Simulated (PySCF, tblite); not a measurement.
# PHF+: diradical character, part 4 of 4

tblite 0.8.0 and PySCF 2.14.0. Atoms count from 0.

## 17. Diradical character: PBE0/def2-TZVP, geometry of multiplicity 1

The job: settings as JSON, then the geometry in Å.

```
{"job": {"kind": "bs", "xc": "PBE0", "basis": "def2-TZVP", "rks": true, "grid": 1}, "charge": 1, "high_spin_multiplicity": 3}
P     -0.073570     0.656798    -0.006603
F      1.163883    -0.269318    -0.014946
H     -1.067351    -0.392458    -0.003557
```

Method: PBE0/def2-TZVP high-spin, broken-symmetry and restricted single points, gas phase.

Output:

```text
high-spin state, multiplicity 3
final grid: 14184 points
cycle   1  E = -441.1889295070  dE = -1.378e-02  |g| = 1.073e-01  |ddm| = 2.063e-01
cycle   2  E = -441.1819356168  dE =  6.994e-03  |g| = 1.913e-01  |ddm| = 1.467e-01
cycle   3  E = -441.1934695670  dE = -1.153e-02  |g| = 7.807e-03  |ddm| = 8.003e-02
cycle   4  E = -441.1935390788  dE = -6.951e-05  |g| = 4.589e-03  |ddm| = 1.503e-02
cycle   5  E = -441.1935583106  dE = -1.923e-05  |g| = 2.258e-03  |ddm| = 6.146e-03
cycle   6  E = -441.1935633728  dE = -5.062e-06  |g| = 3.609e-04  |ddm| = 4.098e-03
cycle   7  E = -441.1935635949  dE = -2.220e-07  |g| = 1.340e-04  |ddm| = 8.545e-04
cycle   8  E = -441.1935636173  dE = -2.240e-08  |g| = 3.236e-05  |ddm| = 2.575e-04
cycle   9  E = -441.1935636189  dE = -1.625e-09  |g| = 7.657e-06  |ddm| = 7.184e-05
converged SCF energy = -441.1935636189

broken-symmetry state, M_S = 0, start: spins of the second site flipped
final grid: 14184 points
cycle   1  E = -441.2386346262  dE = -6.376e-02  |g| = 6.624e-02  |ddm| = 4.748e-01
cycle   2  E = -441.2469707139  dE = -8.336e-03  |g| = 3.467e-02  |ddm| = 1.544e-01
cycle   3  E = -441.2491366946  dE = -2.166e-03  |g| = 3.333e-02  |ddm| = 7.375e-02
cycle   4  E = -441.2506018725  dE = -1.465e-03  |g| = 1.679e-02  |ddm| = 5.258e-02
cycle   5  E = -441.2519830656  dE = -1.381e-03  |g| = 9.314e-03  |ddm| = 7.696e-02
cycle   6  E = -441.2531485819  dE = -1.166e-03  |g| = 4.876e-03  |ddm| = 1.187e-01
cycle   7  E = -441.2534490430  dE = -3.005e-04  |g| = 2.497e-03  |ddm| = 6.336e-02
cycle   8  E = -441.2535698242  dE = -1.208e-04  |g| = 9.916e-04  |ddm| = 5.573e-02
cycle   9  E = -441.2535849441  dE = -1.512e-05  |g| = 3.080e-04  |ddm| = 2.450e-02
cycle  10  E = -441.2535852932  dE = -3.491e-07  |g| = 6.984e-05  |ddm| = 3.823e-03
cycle  11  E = -441.2535852939  dE = -7.578e-10  |g| = 3.473e-05  |ddm| = 5.823e-04
converged SCF energy = -441.2535852939

<S^2> high spin = 2.0052, broken symmetry = 0.0000
E(HS) - E(BS) = 13173.23 cm-1
J_noodleman = -13173.23 cm-1
J_unprojected = -6586.62 cm-1
J_yamaguchi = -6569.49 cm-1

restricted closed-shell singlet
final grid: 14184 points
cycle   1  E = -441.2515575358  dE = -4.694e-03  |g| = 1.144e-01  |ddm| = 2.025e-01
cycle   2  E = -441.2479814485  dE =  3.576e-03  |g| = 1.918e-01  |ddm| = 1.329e-01
cycle   3  E = -441.2535570769  dE = -5.576e-03  |g| = 1.261e-02  |ddm| = 8.063e-02
cycle   4  E = -441.2535847310  dE = -2.765e-05  |g| = 1.773e-03  |ddm| = 9.579e-03
cycle   5  E = -441.2535852632  dE = -5.322e-07  |g| = 3.547e-04  |ddm| = 1.448e-03
cycle   6  E = -441.2535852966  dE = -3.342e-08  |g| = 7.193e-05  |ddm| = 3.519e-04
cycle   7  E = -441.2535852981  dE = -1.504e-09  |g| = 9.262e-06  |ddm| = 7.256e-05
converged SCF energy = -441.2535852981
```

It took 1.5 s on 1 thread of Arm Neoverse V2, shared host; peak memory 0.26 GiB.

The broken-symmetry state collapsed to a closed shell, so its J has no meaning.

Key values:

| quantity | value |
| --- | --- |
| closed shell less high spin | -37.7 kcal/mol |

## 18. Diradical character: BHandHLYP/def2-TZVP, X2C, geometry of multiplicity 1

The job: settings as JSON, then the geometry in Å.

```
{"job": {"kind": "bs", "xc": "BHandHLYP", "basis": "def2-TZVP", "rks": true, "grid": 1, "x2c": true}, "charge": 1, "high_spin_multiplicity": 3}
P     -0.073570     0.656798    -0.006603
F      1.163883    -0.269318    -0.014946
H     -1.067351    -0.392458    -0.003557
```

Level: BHandHLYP/def2-TZVP high-spin, broken-symmetry and restricted single points, scalar X2C, gas phase.

Output:

```text
high-spin state, multiplicity 3
final grid: 14184 points
cycle   1  E = -442.1141631844  dE =  5.286e-01  |g| = 3.869e-01  |ddm| = 1.041e+00
cycle   2  E = -442.1085318022  dE =  5.631e-03  |g| = 5.154e-01  |ddm| = 6.697e-01
cycle   3  E = -442.1937722769  dE = -8.524e-02  |g| = 7.461e-02  |ddm| = 2.489e-01
cycle   4  E = -442.1956654461  dE = -1.893e-03  |g| = 1.428e-02  |ddm| = 5.431e-02
cycle   5  E = -442.1958686499  dE = -2.032e-04  |g| = 4.156e-03  |ddm| = 2.337e-02
cycle   6  E = -442.1958987394  dE = -3.009e-05  |g| = 1.497e-03  |ddm| = 8.178e-03
cycle   7  E = -442.1959040422  dE = -5.303e-06  |g| = 5.986e-04  |ddm| = 3.308e-03
cycle   8  E = -442.1959051484  dE = -1.106e-06  |g| = 2.462e-04  |ddm| = 1.794e-03
cycle   9  E = -442.1959052952  dE = -1.469e-07  |g| = 6.401e-05  |ddm| = 7.153e-04
cycle  10  E = -442.1959053072  dE = -1.199e-08  |g| = 1.704e-05  |ddm| = 2.204e-04
cycle  11  E = -442.1959053079  dE = -6.674e-10  |g| = 3.872e-06  |ddm| = 5.632e-05
converged SCF energy = -442.1959053079

broken-symmetry state, M_S = 0, start: spins of the second site flipped
final grid: 14184 points
cycle   1  E = -442.2348014065  dE = -5.784e-02  |g| = 6.522e-02  |ddm| = 3.470e-01
cycle   2  E = -442.2486419826  dE = -1.384e-02  |g| = 3.638e-02  |ddm| = 1.631e-01
cycle   3  E = -442.2542405916  dE = -5.599e-03  |g| = 3.188e-02  |ddm| = 1.103e-01
cycle   4  E = -442.2570321008  dE = -2.792e-03  |g| = 1.840e-02  |ddm| = 7.857e-02
cycle   5  E = -442.2592159884  dE = -2.184e-03  |g| = 1.075e-02  |ddm| = 9.836e-02
cycle   6  E = -442.2605387666  dE = -1.323e-03  |g| = 5.186e-03  |ddm| = 1.131e-01
cycle   7  E = -442.2609157219  dE = -3.770e-04  |g| = 2.971e-03  |ddm| = 6.403e-02
cycle   8  E = -442.2611190411  dE = -2.033e-04  |g| = 1.295e-03  |ddm| = 7.458e-02
cycle   9  E = -442.2611412976  dE = -2.226e-05  |g| = 2.244e-04  |ddm| = 3.142e-02
cycle  10  E = -442.2611415401  dE = -2.425e-07  |g| = 5.939e-05  |ddm| = 3.198e-03
cycle  11  E = -442.2611415439  dE = -3.803e-09  |g| = 2.109e-05  |ddm| = 9.231e-05
converged SCF energy = -442.2611415439

<S^2> high spin = 2.0085, broken symmetry = 0.0000
E(HS) - E(BS) = 14317.70 cm-1
J_noodleman = -14317.70 cm-1
J_unprojected = -7158.85 cm-1
J_yamaguchi = -7128.53 cm-1

restricted closed-shell singlet
final grid: 14184 points
cycle   1  E = -442.2604361060  dE = -5.492e-03  |g| = 6.550e-02  |ddm| = 1.826e-01
cycle   2  E = -442.2602995400  dE =  1.366e-04  |g| = 7.551e-02  |ddm| = 6.598e-02
cycle   3  E = -442.2611253493  dE = -8.258e-04  |g| = 8.295e-03  |ddm| = 3.173e-02
cycle   4  E = -442.2611398354  dE = -1.449e-05  |g| = 1.977e-03  |ddm| = 5.297e-03
cycle   5  E = -442.2611414842  dE = -1.649e-06  |g| = 2.971e-04  |ddm| = 2.363e-03
cycle   6  E = -442.2611415439  dE = -5.965e-08  |g| = 4.660e-05  |ddm| = 4.621e-04
cycle   7  E = -442.2611415452  dE = -1.363e-09  |g| = 1.225e-05  |ddm| = 7.574e-05
converged SCF energy = -442.2611415452
```

It took 1.8 s on 1 thread of Arm Neoverse V2, shared host; peak memory 0.26 GiB.

The broken-symmetry state collapsed to a closed shell, so its J has no meaning.

In short:

```csv
quantity,value
closed shell less high spin,-40.9 kcal/mol
```

## 19. Diradical character: BHandHLYP/6-31+G*, geometry of multiplicity 1

The job: settings as JSON, then the geometry in Å.

```
{"job": {"kind": "bs", "xc": "BHandHLYP", "basis": "6-31+G*", "rks": true, "grid": 1, "x2c": false}, "charge": 1, "high_spin_multiplicity": 3}
P     -0.073570     0.656798    -0.006603
F      1.163883    -0.269318    -0.014946
H     -1.067351    -0.392458    -0.003557
```

With the program's defaults for keys left out, this is: BHandHLYP/6-31+G* high-spin, broken-symmetry and restricted single points, gas phase.

Output:

```text
high-spin state, multiplicity 3
final grid: 14184 points
cycle   1  E = -441.2188038393  dE =  5.465e-01  |g| = 3.490e-01  |ddm| = 1.242e+00
cycle   2  E = -441.2336896177  dE = -1.489e-02  |g| = 4.166e-01  |ddm| = 7.125e-01
cycle   3  E = -441.2958483542  dE = -6.216e-02  |g| = 7.785e-02  |ddm| = 2.957e-01
cycle   4  E = -441.2980598018  dE = -2.211e-03  |g| = 1.130e-02  |ddm| = 6.278e-02
cycle   5  E = -441.2982233325  dE = -1.635e-04  |g| = 2.673e-03  |ddm| = 2.484e-02
cycle   6  E = -441.2982397821  dE = -1.645e-05  |g| = 1.132e-03  |ddm| = 7.553e-03
cycle   7  E = -441.2982426920  dE = -2.910e-06  |g| = 4.462e-04  |ddm| = 3.206e-03
cycle   8  E = -441.2982434124  dE = -7.203e-07  |g| = 1.395e-04  |ddm| = 1.948e-03
cycle   9  E = -441.2982434645  dE = -5.210e-08  |g| = 3.509e-05  |ddm| = 5.607e-04
cycle  10  E = -441.2982434676  dE = -3.139e-09  |g| = 8.938e-06  |ddm| = 1.417e-04
converged SCF energy = -441.2982434676

broken-symmetry state, M_S = 0, start: spins of the second site flipped
final grid: 14184 points
cycle   1  E = -441.3361890855  dE = -5.680e-02  |g| = 5.993e-02  |ddm| = 4.683e-01
cycle   2  E = -441.3501645341  dE = -1.398e-02  |g| = 3.471e-02  |ddm| = 2.180e-01
cycle   3  E = -441.3560842188  dE = -5.920e-03  |g| = 3.008e-02  |ddm| = 1.583e-01
cycle   4  E = -441.3590192849  dE = -2.935e-03  |g| = 1.715e-02  |ddm| = 1.149e-01
cycle   5  E = -441.3612609009  dE = -2.242e-03  |g| = 9.231e-03  |ddm| = 1.497e-01
cycle   6  E = -441.3622967194  dE = -1.036e-03  |g| = 4.648e-03  |ddm| = 1.350e-01
cycle   7  E = -441.3626846120  dE = -3.879e-04  |g| = 1.927e-03  |ddm| = 1.112e-01
cycle   8  E = -441.3627595711  dE = -7.496e-05  |g| = 4.604e-04  |ddm| = 6.605e-02
cycle   9  E = -441.3627617200  dE = -2.149e-06  |g| = 7.151e-05  |ddm| = 1.287e-02
cycle  10  E = -441.3627617228  dE = -2.734e-09  |g| = 2.155e-05  |ddm| = 5.196e-04
converged SCF energy = -441.3627617228

<S^2> high spin = 2.0072, broken symmetry = 0.0000
E(HS) - E(BS) = 14160.12 cm-1
J_noodleman = -14160.12 cm-1
J_unprojected = -7080.06 cm-1
J_yamaguchi = -7054.62 cm-1

restricted closed-shell singlet
final grid: 14184 points
cycle   1  E = -441.3620346686  dE = -5.038e-03  |g| = 6.244e-02  |ddm| = 2.144e-01
cycle   2  E = -441.3618637105  dE =  1.710e-04  |g| = 7.283e-02  |ddm| = 8.039e-02
cycle   3  E = -441.3627483769  dE = -8.847e-04  |g| = 6.883e-03  |ddm| = 4.307e-02
cycle   4  E = -441.3627603595  dE = -1.198e-05  |g| = 1.701e-03  |ddm| = 8.156e-03
cycle   5  E = -441.3627617056  dE = -1.346e-06  |g| = 1.537e-04  |ddm| = 3.001e-03
cycle   6  E = -441.3627617267  dE = -2.107e-08  |g| = 3.582e-05  |ddm| = 3.779e-04
cycle   7  E = -441.3627617275  dE = -8.716e-10  |g| = 7.710e-06  |ddm| = 1.010e-04
converged SCF energy = -441.3627617275
```

Run time: 0.9 s. Hardware: 1 thread of Arm Neoverse V2, shared host; peak memory 0.26 GiB.

The broken-symmetry state collapsed to a closed shell, so its J has no meaning.

From this job:

```csv
quantity,value
closed shell less high spin,-40.5 kcal/mol
```

## 20. Diradical character: HF/def2-TZVP, other SCF options, geometry of multiplicity 1

The job: settings as JSON, then the geometry in Å.

```
{"job": {"kind": "bs", "xc": "HF", "basis": "def2-TZVP", "rks": true, "grid": 1, "scf": {"max_cycle": 90}}, "charge": 1, "high_spin_multiplicity": 3}
P     -0.038933     0.347578    -0.003494
F      0.615927    -0.142523    -0.007909
H     -0.564842    -0.207689    -0.001882
```

Level: HF/def2-TZVP high-spin, broken-symmetry and restricted single points, gas phase.

Output:

```text
high-spin state, multiplicity 3
final grid: 14184 points
cycle   1  E = -437.1925724376  dE =  6.548e+00  |g| = 6.001e-01  |ddm| = 2.749e+00
cycle   2  E = -437.2905524939  dE = -9.798e-02  |g| = 1.867e-01  |ddm| = 8.447e-01
cycle   3  E = -437.3021006285  dE = -1.155e-02  |g| = 5.239e-02  |ddm| = 1.948e-01
cycle   4  E = -437.3049201731  dE = -2.820e-03  |g| = 1.897e-02  |ddm| = 9.199e-02
cycle   5  E = -437.3056446576  dE = -7.245e-04  |g| = 8.274e-03  |ddm| = 4.102e-02
cycle   6  E = -437.3057878119  dE = -1.432e-04  |g| = 2.870e-03  |ddm| = 1.867e-02
cycle   7  E = -437.3058036239  dE = -1.581e-05  |g| = 8.014e-04  |ddm| = 6.705e-03
cycle   8  E = -437.3058046361  dE = -1.012e-06  |g| = 1.909e-04  |ddm| = 1.826e-03
cycle   9  E = -437.3058046830  dE = -4.689e-08  |g| = 5.315e-05  |ddm| = 3.484e-04
cycle  10  E = -437.3058046874  dE = -4.364e-09  |g| = 1.842e-05  |ddm| = 9.783e-05
converged SCF energy = -437.3058046874

broken-symmetry state, M_S = 0, start: spins of the second site flipped
final grid: 14184 points
cycle   1  E = -437.3246567012  dE = -4.612e-02  |g| = 7.792e-02  |ddm| = 3.191e-01
cycle   2  E = -437.3387954293  dE = -1.414e-02  |g| = 4.598e-02  |ddm| = 1.627e-01
cycle   3  E = -437.3474337950  dE = -8.638e-03  |g| = 2.179e-02  |ddm| = 1.864e-01
cycle   4  E = -437.3495077464  dE = -2.074e-03  |g| = 1.142e-02  |ddm| = 9.702e-02
cycle   5  E = -437.3502631308  dE = -7.554e-04  |g| = 3.665e-03  |ddm| = 8.248e-02
cycle   6  E = -437.3503365355  dE = -7.340e-05  |g| = 1.425e-03  |ddm| = 2.564e-02
cycle   7  E = -437.3503475946  dE = -1.106e-05  |g| = 4.773e-04  |ddm| = 1.139e-02
cycle   8  E = -437.3503485663  dE = -9.717e-07  |g| = 1.728e-04  |ddm| = 3.654e-03
cycle   9  E = -437.3503486296  dE = -6.329e-08  |g| = 8.031e-05  |ddm| = 5.010e-04
cycle  10  E = -437.3503486452  dE = -1.560e-08  |g| = 2.711e-05  |ddm| = 2.387e-04
cycle  11  E = -437.3503486471  dE = -1.921e-09  |g| = 7.947e-06  |ddm| = 1.142e-04
converged SCF energy = -437.3503486471

<S^2> high spin = 2.0024, broken symmetry = 0.3722
E(HS) - E(BS) = 9776.27 cm-1
J_noodleman = -9776.27 cm-1
J_unprojected = -4888.13 cm-1
J_yamaguchi = -5996.94 cm-1

restricted closed-shell singlet
final grid: 14184 points
cycle   1  E = -437.3454325716  dE = -9.949e-03  |g| = 4.597e-02  |ddm| = 5.157e-01
cycle   2  E = -437.3459367471  dE = -5.042e-04  |g| = 1.167e-02  |ddm| = 1.493e-01
cycle   3  E = -437.3459878912  dE = -5.114e-05  |g| = 3.915e-03  |ddm| = 4.112e-02
cycle   4  E = -437.3459945982  dE = -6.707e-06  |g| = 7.552e-04  |ddm| = 1.583e-02
cycle   5  E = -437.3459949838  dE = -3.856e-07  |g| = 2.424e-04  |ddm| = 1.700e-03
cycle   6  E = -437.3459950368  dE = -5.296e-08  |g| = 8.356e-05  |ddm| = 6.049e-04
cycle   7  E = -437.3459950428  dE = -5.991e-09  |g| = 2.024e-05  |ddm| = 2.766e-04
converged SCF energy = -437.3459950428
```

It took 0.6 s on 1 thread of Arm Neoverse V2, shared host; peak memory 0.26 GiB.

Diagnosis: the input is at fault (coordinates in angstrom read as bohr), so its values are no properties of the molecule.

## 21. The levels compared

J for H = −2J S1·S2; the gap is low spin less high spin (projected; unprojected where the broken-symmetry state collapsed; or NEVPT2):

```csv
step,level,geometry,J (cm⁻¹),gap (kcal/mol),time
5,"CASSCF and SC-NEVPT2/def2-TZVP (2,2)",geometry of multiplicity 3,–,-34.7,0.8 s
8,BHandHLYP/def2-TZVP,geometry of multiplicity 3,–,-30.0,1.7 s
9,PBE0/def2-TZVP,geometry of multiplicity 3,–,-27.4,1.8 s
10,"BHandHLYP/def2-TZVP, X2C",geometry of multiplicity 3,–,-30.3,2 s
11,BHandHLYP/6-31+G*,geometry of multiplicity 3,–,-29.5,1.1 s
13,"CASSCF and SC-NEVPT2/def2-TZVP (2,2)",geometry of multiplicity 1,–,-45.5,0.8 s
16,BHandHLYP/def2-TZVP,geometry of multiplicity 1,–,-40.6,1.6 s
17,PBE0/def2-TZVP,geometry of multiplicity 1,–,-37.7,1.5 s
18,"BHandHLYP/def2-TZVP, X2C",geometry of multiplicity 1,–,-40.9,1.8 s
19,BHandHLYP/6-31+G*,geometry of multiplicity 1,–,-40.5,0.9 s
```

CASSCF times leave out a start SCF that an earlier step had already made.

## 22. Summary of results

This closing draws on all 4 parts.

```
                                                                                              quantity                               value
low less high spin (NEVPT2) (step 5, CASSCF and SC-NEVPT2/def2-TZVP (2,2), geometry of multiplicity 3)                      -34.7 kcal/mol
         diradical index y0 (step 5, CASSCF and SC-NEVPT2/def2-TZVP (2,2), geometry of multiplicity 3)                                0.10
               zero-field D (step 5, CASSCF and SC-NEVPT2/def2-TZVP (2,2), geometry of multiplicity 3)                          0.222 cm⁻¹
                 relaxed multiplicity 1 less 3 (PBE0-D3(BJ)/def2-SVP, unprojected, ⟨S²⟩ 0.00 and 2.00)                      -34.0 kcal/mol
                                                                                                  runs  0 failed, 2 ended on unsound input
```

What this shows: Step 6 is set aside for J and the spin gap: the orbitals were optimised for multiplicity 1 alone, so the other state lies too high. Step 7 is set aside for J and the spin gap: the broken-symmetry state has ⟨S²⟩ 0.42 where antiparallel sites give about 1.0, so the electrons meant to stay apart are largely paired. Step 15 is set aside for J and the spin gap: the broken-symmetry state has ⟨S²⟩ 0.25 where antiparallel sites give about 1.0, so the electrons meant to stay apart are largely paired. In steps 5, 13 y0 is under 0.15: in the low-spin state the magnetic electrons pair up in one orbital, so J is a formal number and only the gap is given.
